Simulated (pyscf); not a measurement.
HO–AlH₂ + HO–SiH₃ → HO–AlH–OH + SiH₄ (four-centre exchange; singlet surface; Al–H, O–Si broken, Al–O, H–Si formed). PySCF, gas phase, ωB97X-D3(BJ)/def2-SVP geometries. MP2 and CC: frozen core, UHF for open shells. ΔMP2 is the change of the MP2 total energy from the triple- to the quadruple-zeta basis. Energies in eV from the separated reactants.

```csv
level,barrier,reaction energy
PBE/def2-TZVP,-0.40,-0.62
r²SCAN/def2-TZVP,-0.49,-0.64
B3LYP-D3(BJ)/def2-TZVP,-0.35,-0.61
HF/def2-TZVP,0.13,-0.54
CCSD/def2-TZVPP,-0.29,-0.62
CCSD(T)/def2-TZVPP,-0.35,-0.62
CCSD(T)/def2-TZVPP + ΔMP2(QZVPP),-0.37,-0.62
```

Of the functionals in the table, B3LYP-D3(BJ) is closest to CCSD(T)/def2-TZVPP + ΔMP2(QZVPP) in the barrier (within 0.02 eV) and r²SCAN least close (0.12 eV); that level has limits of its own. On the reactant side the descent ends in an adduct with a Al–O contact (not fully relaxed), 0.97 eV under the separated species and 0.45 eV under the saddle at ωB97X-D3(BJ)/def2-TZVP. On the product side the descent ends in a complex, 0.26 eV under the separated species and 0.34 eV under the saddle at ωB97X-D3(BJ)/def2-TZVP. At PBE, r²SCAN, B3LYP-D3(BJ), CCSD, CCSD(T), CCSD(T) the saddle lies under the separated reactants, which points to a path from their complex (located at ωB97X-D3(BJ) alone). What is counted as formed (Al–O) is already present as a longer contact in the reactant adduct; forming that adduct is a step of its own. At the saddle there is also a short Al–Si contact that neither side keeps. At ωB97X-D3(BJ)/def2-TZVP the barrier from the zero used here is -0.52 eV. This is the saddle that the search found; another between the same sides may lie lower. The CCSD(T) − MP2 part came from the unnamed code, without density fitting, on the same reference.
